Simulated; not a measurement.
**How the band gap of SrZrN2 (R-3m, No. 166; cell taken from a computed entry) moves with the method**

No measured value is used here.

| level (code) | value (eV) |
|---|---|
| LDA | 0.16 |
| PBE | 0.26 |
| PBE+SOC | 0.24 (indirect) |
| PBEsol | 0.18 |
| r²SCAN | 0.60 |
| r²SCAN+SOC | 0.58 (indirect) |

Computed values are for a static lattice. Spin–orbit coupling is included only where a level's name says +SOC; with heavier elements it mostly lowers gaps and can invert bands.  Values are at the PBEsol cell. Cutoffs differ between the levels. The program's density-functional and Hartree–Fock values are scalar-relativistic unless marked +SOC, with PAW data made under PBE.

The program is a quantum-chemistry and plane-wave code.
